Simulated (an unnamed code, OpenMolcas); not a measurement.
C3H4F2 (SMILES C/C(F)=C/F): the vertical energy of the triplet above the singlet, rung by rung

C3H4F2: 9 atoms, total charge 0, spin state singlet. As SMILES, `C/C(F)=C/F`. Geometry: relaxed at PBE0-D4/def2-TZVP.

```xyz
9

C     0.7660   -0.5385    0.6788
C     0.1188    0.3020   -0.3500
F     0.9737    0.9621   -1.1421
C    -1.1849    0.4404   -0.5331
F    -1.6906    1.2215   -1.4882
H     1.4057   -1.2916    0.2107
H     1.3926    0.0729    1.3338
H     0.0167   -1.0458    1.2864
H    -1.9240   -0.0654    0.0727
```

Quantity: the vertical energy of the triplet above the singlet, in eV. The values are calculated.

| level | kind | program | value (eV) |
| --- | --- | --- | --- |
| HF/def2-SVP | Hartree–Fock | OpenMolcas | 3.76 |
| BLYP/def2-SVP | GGA | OpenMolcas | 4.55 |
| r2SCAN/def2-SVP | meta-GGA | unnamed code | 4.30 |
| BHLYP/def2-SVP | global hybrid | unnamed code | 4.38 |
| CAM-B3LYP/def2-SVP | range-separated hybrid | unnamed code | 4.46 |
| B2PLYP/def2-SVP | double hybrid | unnamed code | 4.62 |
| RPA@PBE0/def2-SVP | RPA | unnamed code | 4.68 |
| CCSD/def2-SVP | coupled cluster or CI | unnamed code | 4.66 |

The values span 3.76 to 4.68 eV. The second state's dipole differs much between rows, so they may not all be the same state.

Wall times with 9 atoms in the input: unnamed code (12 runs), 3.6 to 39 s each. They ran on one thread of various AMD EPYC, Arm Neoverse and Intel Xeon processors. Each time covers all that its run computed. The hosts were shared with other jobs. The unnamed code was a development build.
